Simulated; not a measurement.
Two isomers of C4H5Cl: A = `CC1(Cl)C=C1`, B = `C=C=C(C)Cl`.

Program: an electronic-structure code. Geometries: PBE0-D4/def2-TZVP. ΔE: electronic, gas phase. CBS: MP2 limit from def2 TZ/QZ plus the TZ coupled-cluster correction, frozen cores. Functionals use def2-TZVPP. B3LYP here is the variant with VWN-RPA as its local correlation; programs differ in this.

(1) Which isomer does CCSD(T)/CBS put lower? Give the gap. (An estimate is asked.)

(2) Give E(B) − E(A) in kcal/mol with B3LYP, CCSD/def2-TZVPP, BLYP-D4, PBE0-D4, LDA (SPW92), B2PLYP, B3LYP-D4. (Estimate.)

(3) Does the order hold for the free energy at 298.15 K (harmonic terms from PBE0-D4)? (Estimate.)

Largest T1 diagnostic: 0.011.

Results:

(1) Computed: B, by 15.2 kcal/mol.

(2) Computed: B3LYP -19.5, CCSD/def2-TZVPP -16.0, BLYP-D4 -20.9, PBE0-D4 -14.1, LDA (SPW92) -13.9, B2PLYP -17.5, B3LYP-D4 -19.0. None reverses the order clearly.

(3) The program gave: Yes: G(B) − G(A) = -15.6 kcal/mol.

In def2-TZVPP, CCSD(T) changes the Hartree–Fock value by +1.6 kcal/mol (the triples alone add −0.1 kcal/mol) and MP2 changes it by +4.9 kcal/mol. Leaving LDA and LC-ωPBE aside and taking each functional with its dispersion term where it has one, the values, not all of them listed here, spread over 8.3 kcal/mol, from BLYP-D4 to PBE-QIDH. LDA lies +2.6 kcal/mol from PBE without D4.

Wall times of runs on species here (10 atoms): BLYP-D4/def2-TZVPP single point (2 runs), 2.3 to 2.7 s each; PBE0-D4/def2-TZVPP single point (2 runs), 3 to 3.8 s each; PBE0-D4/def2-TZVP relaxation (2 runs), 21 to 46 s each; PBE0-D4/def2-TZVP vibrational analysis (2 runs), 2.4 to 3.1 min each. They ran on 4 threads of Arm Neoverse N1 or virtual AMD Turin. The hosts were shared, and the program was a development build.
